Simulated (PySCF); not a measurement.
# BCl₂ radical: fields and orbitals, part 2 of 3

For BCl₂ radical, the scripts below measure its response to a uniform field, analyse its density (charges, bond critical points, surface potential) and see where an electron leaves and enters.

PySCF 2.14.0; Gaussian basis, gas phase. Earlier steps stand in the parts before.

## Step 4: Density, bond paths and surface potential (HF/def2-svp)

Contents of input.py:

```python
import numpy as np
from pyscf import gto, scf, dft
from pyscf.scf import atom_ks, atom_hf
from scipy.linalg import block_diag

def solve(mol, dm0=None, hcore=None):
    mf = scf.UHF(mol) if mol.spin else scf.RHF(mol)
    mf = mf.density_fit(auxbasis='def2-universal-jkfit')
    mf.conv_tol, mf.max_cycle = 1e-8, 80
    if hcore is not None:
        mf.get_hcore = lambda *args: hcore
    mf.kernel(dm0)
    if not mf.converged:
        mf = mf.newton().run(mf.mo_coeff, mf.mo_occ, max_cycle=30)
    assert mf.converged, 'SCF not converged'
    return mf

mol = gto.M(atom='''
Cl     1.48450    -0.10503     0.00000
B     -0.00001     0.71418     0.00000
Cl    -1.48450    -0.10503     0.00000
''', basis='def2-svp', charge=0, spin=1, verbose=4)
mf = solve(mol)
mf.analyze()
# spherically averaged free atoms, for the promolecule
atm = scf.atom_hf.get_atm_nrhf(mol)
pro = block_diag(*[(atm[a[0]][2] * atm[a[0]][3]) @ atm[a[0]][2].T for a in mol._atom])
np.savez('result.npz', e=mf.e_tot, c=mf.mo_coeff, occ=mf.mo_occ, eps=mf.mo_energy, pro=pro, dip=mf.dip_moment(verbose=0), s2=mf.spin_square()[0])
```

Started as:

```
$ OMP_NUM_THREADS=1 python input.py
```

Standard output:

```text
[ENV] PYSCF_TMPDIR <dir>
[ENV] PYSCF_MAX_MEMORY 1650
[INPUT] verbose = 4
[INPUT] num. atoms = 3
[INPUT] num. electrons = 39
[INPUT] charge = 0
[INPUT] spin (= nelec alpha-beta = 2S) = 1
[INPUT] symmetry False subgroup None
[INPUT] Mole.unit = angstrom
[INPUT] Symbol           X                Y                Z      unit          X                Y                Z       unit  Magmom
[INPUT]  1 Cl     1.484500000000  -0.105030000000   0.000000000000 AA    2.805298431917  -0.198477934863   0.000000000000 Bohr   0.0
[INPUT]  2 B     -0.000010000000   0.714180000000   0.000000000000 AA   -0.000018897261   1.349604603642   0.000000000000 Bohr   0.0
[INPUT]  3 Cl    -1.484500000000  -0.105030000000   0.000000000000 AA   -2.805298431917  -0.198477934863   0.000000000000 Bohr   0.0

nuclear repulsion = 104.566686707555
number of shells = 22
number of NR pGTOs = 96
number of NR cGTOs = 50
basis = def2-svp
ecp = {}

******** <class 'pyscf.df.df_jk.DFUHF'> ********
method = DFUHF
initial guess = minao
damping factor = 0
level_shift factor = 0
DIIS = <class 'pyscf.scf.diis.CDIIS'>
diis_start_cycle = 1
diis_space = 8
diis_damp = 0
SCF conv_tol = 1e-08
SCF conv_tol_grad = None
SCF max_cycles = 80
direct_scf = False
number electrons alpha = 20  beta = 19
Set gradient conv threshold to 0.0001
******** <class 'pyscf.df.df.DF'> ********
auxbasis = def2-universal-jkfit
init E= -943.80980645116
[... the frontier-level lines of each cycle are left out ...]


cycle= 1 E= -943.324328514106  delta_E= 0.485  |g|= 0.269  |ddm|= 1.48
cycle= 2 E= -943.376066988321  delta_E= -0.0517  |g|= 0.136  |ddm|= 0.504
cycle= 3 E= -943.389039791716  delta_E= -0.013  |g|= 0.0375  |ddm|= 0.176
cycle= 4 E= -943.391666859485  delta_E= -0.00263  |g|= 0.0108  |ddm|= 0.131
cycle= 5 E= -943.391920923419  delta_E= -0.000254  |g|= 0.00454  |ddm|= 0.0407
cycle= 6 E= -943.391965142509  delta_E= -4.42e-05  |g|= 0.00153  |ddm|= 0.017
cycle= 7 E= -943.391969820857  delta_E= -4.68e-06  |g|= 0.00045  |ddm|= 0.00509
cycle= 8 E= -943.391970231679  delta_E= -4.11e-07  |g|= 9.87e-05  |ddm|= 0.00159
cycle= 9 E= -943.39197025188  delta_E= -2.02e-08  |g|= 3.09e-05  |ddm|= 0.000352
cycle= 10 E= -943.391970253818  delta_E= -1.94e-09  |g|= 1.14e-05  |ddm|= 9.5e-05
Extra cycle  E= -943.391970254029  delta_E= -2.11e-10  |g|= 6.55e-06  |ddm|= 1.78e-05
converged SCF energy = -943.391970254029  <S^2> = 0.75457617  2S+1 = 2.0045709
**** SCF Summaries ****
Total Energy =                        -943.391970254029047
Nuclear Repulsion Energy =             104.566686707555363
One-electron Energy =                -1510.749355355384978
Two-electron Energy =                  462.790698393800596
Two-electron Coulomb Energy =          521.853541558499046
DFT Exchange-Correlation Energy =      -59.062843164698450
**** MO energy ****
                             alpha | beta                alpha | beta
MO #1   energy= -104.816133216916  | -104.815196816133  occ= 1 | 1
MO #2   energy= -104.816119220641  | -104.815182692545  occ= 1 | 1
MO #3   energy= -10.5817057188312  | -10.5806035899115  occ= 1 | 1
MO #4   energy= -10.5816961919209  | -10.5805911726362  occ= 1 | 1
MO #5   energy= -8.05705636258008  | -8.05499551458118  occ= 1 | 1
MO #6   energy= -8.05704210041359  | -8.05497763027664  occ= 1 | 1
MO #7   energy= -8.05367339312622  | -8.05336768977994  occ= 1 | 1
MO #8   energy= -8.05366557541247  | -8.05336244769618  occ= 1 | 1
MO #9   energy= -8.0532238554933   | -8.05121714229969  occ= 1 | 1
MO #10  energy= -8.05321834728101  | -8.05120901614204  occ= 1 | 1
MO #11  energy= -7.73343670433969  | -7.70906173727374  occ= 1 | 1
MO #12  energy= -1.16673472572297  | -1.15556456769892  occ= 1 | 1
MO #13  energy= -1.12058457560181  | -1.11250699502728  occ= 1 | 1
MO #14  energy= -0.693077891408583 | -0.6661747110871   occ= 1 | 1
MO #15  energy= -0.598541118884075 | -0.582681572452639 occ= 1 | 1
MO #16  energy= -0.564914870821998 | -0.530678602111666 occ= 1 | 1
MO #17  energy= -0.534321232037122 | -0.51941005285321  occ= 1 | 1
MO #18  energy= -0.475695790831004 | -0.478786992981726 occ= 1 | 1
MO #19  energy= -0.470677238515308 | -0.461422087649536 occ= 1 | 1
MO #20  energy= -0.35943666305613  | 0.0815250825900826 occ= 1 | 0
MO #21  energy= 0.0748211351963581 | 0.115214934522008  occ= 0 | 0
MO #22  energy= 0.246196271662362  | 0.260102789530905  occ= 0 | 0
MO #23  energy= 0.262015471379611  | 0.293650605441743  occ= 0 | 0
MO #24  energy= 0.314150036712846  | 0.337373025654841  occ= 0 | 0
MO #25  energy= 0.399723913064944  | 0.447754799776073  occ= 0 | 0
MO #26  energy= 0.42411781969528   | 0.456446619154707  occ= 0 | 0
MO #27  energy= 0.438976816224141  | 0.479490133070905  occ= 0 | 0
MO #28  energy= 0.802498277386843  | 0.807677709958963  occ= 0 | 0
MO #29  energy= 0.812662445798897  | 0.818058002726591  occ= 0 | 0
MO #30  energy= 0.817247401533171  | 0.823435587777845  occ= 0 | 0
MO #31  energy= 0.831773593360414  | 0.870129599846031  occ= 0 | 0
MO #32  energy= 0.883249001139173  | 0.896573835671687  occ= 0 | 0
MO #33  energy= 0.923431968158476  | 0.949301966842938  occ= 0 | 0
MO #34  energy= 0.97829017158678   | 0.985186328031893  occ= 0 | 0
MO #35  energy= 1.00711899145668   | 1.00875495989424   occ= 0 | 0
MO #36  energy= 1.00808315050355   | 1.01082039210459   occ= 0 | 0
MO #37  energy= 1.01638218933793   | 1.0288930330091    occ= 0 | 0
MO #38  energy= 1.05842417089428   | 1.08135703253478   occ= 0 | 0
MO #39  energy= 1.11262388755639   | 1.13702101258704   occ= 0 | 0
MO #40  energy= 1.13626687611994   | 1.1378744865244    occ= 0 | 0
MO #41  energy= 1.15923028040746   | 1.1683522451679    occ= 0 | 0
MO #42  energy= 1.18539106167416   | 1.19444279396956   occ= 0 | 0
MO #43  energy= 1.27703520922808   | 1.28284130841104   occ= 0 | 0
MO #44  energy= 1.42077673512998   | 1.44264859594583   occ= 0 | 0
MO #45  energy= 1.46515960952079   | 1.494702494155     occ= 0 | 0
MO #46  energy= 1.60628457488349   | 1.6176324991817    occ= 0 | 0
MO #47  energy= 1.62443532775101   | 1.64213747722327   occ= 0 | 0
MO #48  energy= 1.64478918219642   | 1.66708256602129   occ= 0 | 0
MO #49  energy= 1.90735861873361   | 1.93431078225059   occ= 0 | 0
MO #50  energy= 1.91449659026418   | 1.93793679673708   occ= 0 | 0

To work with the spin densities directly, `use mulliken_meta_spin()` only printing them here.

 ** Mulliken spin pop alpha/beta on meta-lowdin orthogonal AOs **
 ** Mulliken Spin Density (per AO)  **
spin_pop of  0 Cl 1s        0.00000
spin_pop of  0 Cl 2s       -0.00000
spin_pop of  0 Cl 3s        0.00115
spin_pop of  0 Cl 4s        0.00057
spin_pop of  0 Cl 2px      -0.00000
spin_pop of  0 Cl 2py       0.00000
spin_pop of  0 Cl 2pz      -0.00000
spin_pop of  0 Cl 3px      -0.01017
spin_pop of  0 Cl 3py       0.05821
spin_pop of  0 Cl 3pz      -0.01456
spin_pop of  0 Cl 4px       0.00022
spin_pop of  0 Cl 4py       0.00099
spin_pop of  0 Cl 4pz       0.00004
spin_pop of  0 Cl 3dxy     -0.00066
spin_pop of  0 Cl 3dyz      0.00009
spin_pop of  0 Cl 3dz^2    -0.00009
spin_pop of  0 Cl 3dxz      0.00005
spin_pop of  0 Cl 3dx2-y2    0.00084
spin_pop of  1 B 1s        0.00004
spin_pop of  1 B 2s        0.33876
spin_pop of  1 B 3s        0.00867
spin_pop of  1 B 2px       0.00315
spin_pop of  1 B 2py       0.54805
spin_pop of  1 B 2pz       0.02896
spin_pop of  1 B 3px       0.00054
spin_pop of  1 B 3py      -0.00026
spin_pop of  1 B 3pz       0.00000
spin_pop of  1 B 3dxy     -0.00063
spin_pop of  1 B 3dyz     -0.00044
spin_pop of  1 B 3dz^2     0.00057
spin_pop of  1 B 3dxz      0.00024
spin_pop of  1 B 3dx2-y2   -0.00102
spin_pop of  2 Cl 1s        0.00000
spin_pop of  2 Cl 2s       -0.00000
spin_pop of  2 Cl 3s        0.00115
spin_pop of  2 Cl 4s        0.00057
spin_pop of  2 Cl 2px      -0.00000
spin_pop of  2 Cl 2py       0.00000
spin_pop of  2 Cl 2pz      -0.00000
spin_pop of  2 Cl 3px      -0.01017
spin_pop of  2 Cl 3py       0.05821
spin_pop of  2 Cl 3pz      -0.01456
spin_pop of  2 Cl 4px       0.00022
spin_pop of  2 Cl 4py       0.00099
spin_pop of  2 Cl 4pz       0.00004
spin_pop of  2 Cl 3dxy     -0.00066
spin_pop of  2 Cl 3dyz      0.00009
spin_pop of  2 Cl 3dz^2    -0.00009
spin_pop of  2 Cl 3dxz      0.00005
spin_pop of  2 Cl 3dx2-y2    0.00084
 ** Mulliken Spin Density (per atom)  **
spin density of  0 Cl =      0.03669
spin density of  1 B =      0.92663
spin density of  2 Cl =      0.03668
 ** Mulliken pop alpha/beta on meta-lowdin orthogonal AOs **
 ** Mulliken pop       alpha | beta **
pop of  0 Cl 1s        1.00000 | 1.00000
pop of  0 Cl 2s        0.99999 | 0.99999
pop of  0 Cl 3s        0.88836 | 0.88721
pop of  0 Cl 4s        0.00266 | 0.00210
pop of  0 Cl 2px       0.99999 | 0.99999
pop of  0 Cl 2py       1.00000 | 1.00000
pop of  0 Cl 2pz       1.00000 | 1.00000
pop of  0 Cl 3px       0.79329 | 0.80345
pop of  0 Cl 3py       0.93340 | 0.87520
pop of  0 Cl 3pz       0.90640 | 0.92096
pop of  0 Cl 4px       0.00148 | 0.00126
pop of  0 Cl 4py       0.00158 | 0.00059
pop of  0 Cl 4pz       0.00013 | 0.00009
pop of  0 Cl 3dxy      0.00297 | 0.00363
pop of  0 Cl 3dyz      0.00035 | 0.00026
pop of  0 Cl 3dz^2     0.00120 | 0.00129
pop of  0 Cl 3dxz      0.00112 | 0.00107
pop of  0 Cl 3dx2-y2    0.00246 | 0.00162
pop of  1 B 1s        0.99995 | 0.99990
pop of  1 B 2s        0.66085 | 0.32209
pop of  1 B 3s        0.01268 | 0.00402
pop of  1 B 2px       0.34973 | 0.34658
pop of  1 B 2py       0.69588 | 0.14784
pop of  1 B 2pz       0.18138 | 0.15241
pop of  1 B 3px       0.01354 | 0.01300
pop of  1 B 3py       0.00334 | 0.00360
pop of  1 B 3pz       0.00003 | 0.00003
pop of  1 B 3dxy      0.00501 | 0.00564
pop of  1 B 3dyz      0.00066 | 0.00110
pop of  1 B 3dz^2     0.00204 | 0.00147
pop of  1 B 3dxz      0.00195 | 0.00171
pop of  1 B 3dx2-y2    0.00220 | 0.00321
pop of  2 Cl 1s        1.00000 | 1.00000
pop of  2 Cl 2s        0.99999 | 0.99999
pop of  2 Cl 3s        0.88836 | 0.88721
pop of  2 Cl 4s        0.00266 | 0.00210
pop of  2 Cl 2px       0.99999 | 0.99999
pop of  2 Cl 2py       1.00000 | 1.00000
pop of  2 Cl 2pz       1.00000 | 1.00000
pop of  2 Cl 3px       0.79329 | 0.80345
pop of  2 Cl 3py       0.93340 | 0.87519
pop of  2 Cl 3pz       0.90640 | 0.92096
pop of  2 Cl 4px       0.00148 | 0.00126
pop of  2 Cl 4py       0.00158 | 0.00059
pop of  2 Cl 4pz       0.00013 | 0.00009
pop of  2 Cl 3dxy      0.00297 | 0.00363
pop of  2 Cl 3dyz      0.00035 | 0.00026
pop of  2 Cl 3dz^2     0.00120 | 0.00129
pop of  2 Cl 3dxz      0.00112 | 0.00107
pop of  2 Cl 3dx2-y2    0.00246 | 0.00162
In total            20.00000 | 19.00000
 ** Mulliken atomic charges   ( Nelec_alpha | Nelec_beta ) **
charge of  0Cl =     -0.03409  (     8.53539      8.49870 )
charge of  1B =      0.06816  (     2.92924      2.00261 )
charge of  2Cl =     -0.03407  (     8.53538      8.49869 )
Dipole moment(X, Y, Z, Debye): -0.00010,  0.01298,  0.00000
Spherically averaged atomic HF for {'B', 'Cl'}

******** <class 'pyscf.scf.atom_hf.AtomSphAverageRHF'> ********
method = AtomSphAverageRHF
initial guess = minao
damping factor = 0
level_shift factor = 0
DIIS = <class 'pyscf.scf.diis.CDIIS'>
diis_start_cycle = 1
diis_space = 8
diis_damp = 0
SCF conv_tol = 1e-09
SCF conv_tol_grad = None
SCF max_cycles = 50
direct_scf = True
direct_scf_tol = 1e-13
atom = Cl
Set gradient conv threshold to 3.16228e-05
Initial guess from minao.
init E= -459.076232193589
cycle= 1 E= -459.117036390558  delta_E= -0.0408  |g|=    0  |ddm|= 0.0448
cycle= 2 E= -459.117046106835  delta_E= -9.72e-06  |g|=    0  |ddm|= 0.0126
cycle= 3 E= -459.11704652559  delta_E= -4.19e-07  |g|=    0  |ddm|= 0.00136
cycle= 4 E= -459.117046534463  delta_E= -8.87e-09  |g|=    0  |ddm|= 0.000457
cycle= 5 E= -459.117046534584  delta_E= -1.21e-10  |g|=    0  |ddm|= 5.89e-05
Extra cycle  E= -459.117046534584  delta_E= 3.41e-13  |g|=    0  |ddm|= 2.11e-07
Atomic HF for atom  Cl  converged. SCF energy = -459.117046534584

******** <class 'pyscf.scf.atom_hf.AtomSphAverageRHF'> ********
method = AtomSphAverageRHF
initial guess = minao
damping factor = 0
level_shift factor = 0
DIIS = <class 'pyscf.scf.diis.CDIIS'>
diis_start_cycle = 1
diis_space = 8
diis_damp = 0
SCF conv_tol = 1e-09
SCF conv_tol_grad = None
SCF max_cycles = 50
direct_scf = True
direct_scf_tol = 1e-13
atom = B
Set gradient conv threshold to 3.16228e-05
init E= -24.3079745627423
cycle= 1 E= -24.3413783310222  delta_E= -0.0334  |g|=    0  |ddm|= 0.416
cycle= 2 E= -24.3426710200956  delta_E= -0.00129  |g|=    0  |ddm|=  0.1
cycle= 3 E= -24.3427283328338  delta_E= -5.73e-05  |g|=    0  |ddm|= 0.014
cycle= 4 E= -24.3427285845878  delta_E= -2.52e-07  |g|=    0  |ddm|= 0.00238
cycle= 5 E= -24.3427285852238  delta_E= -6.36e-10  |g|=    0  |ddm|= 0.000124
Extra cycle  E= -24.3427285852239  delta_E= -7.82e-14  |g|=    0  |ddm|= 9.07e-07
Atomic HF for atom  B  converged. SCF energy = -24.3427285852239
```

Run time: 1 s. Hardware: 1 thread of Intel Xeon Platinum 8488C (Sapphire Rapids), shared host; peak memory 0.22 GiB.

## Step 5: Analysis of result.npz

Deformation density: the molecule less spherical free atoms.

B2–Cl3 and Cl1–B2: +0.30 e/Å³ at the bond critical point (bond length 1.70 Å, Mayer order 1.3). In all, 0.7 electrons are displaced relative to the promolecule.

The highest Hirshfeld charge is on B2 (+0.11 e), the lowest on Cl1 and Cl3 (−0.06 e).

```tsv
atom	charge (e)
Cl1	−0.06
B2	+0.11
Cl3	−0.06
```

Topology of the density (QTAIM).

3 nuclei, 2 bond, 0 ring and 0 cage critical points: 3 − 2 + 0 − 0 = 1, as the Poincaré–Hopf relation requires.

| bond | length (Å) | ρ (a.u.) | ∇²ρ (a.u.) | ε | H (a.u.) |
| --- | --- | --- | --- | --- | --- |
| B2–Cl3 (×2) | 1.696 | 0.160 | +0.15 | 0.25 | −0.152 |

Polar or intermediate (positive Laplacian, negative energy density H): ρ = 0.160, ∇²ρ = +0.15, H = −0.152 a.u. Its ellipticity of 0.25 shows that the density isn't cylindrical about the bond, as in a π bond or a strained ring.

On the 0.001 a.u. surface of the density.

The lowest local ionisation energy is 11.1 eV, 2.2 Å from B2. Further minima include 14.7 eV, 2.1 Å from Cl3; 14.7 eV, 2.1 Å from Cl1, and at symmetry-equivalent points. For comparison, the highest occupied orbital lies at −9.8 eV.

Spin density.

Hirshfeld spin populations: B2 +0.82 and Cl1 and Cl3 +0.09. ⟨S²⟩ = 0.76, against 0.75 for a pure state.

[end of part 2 of 3]
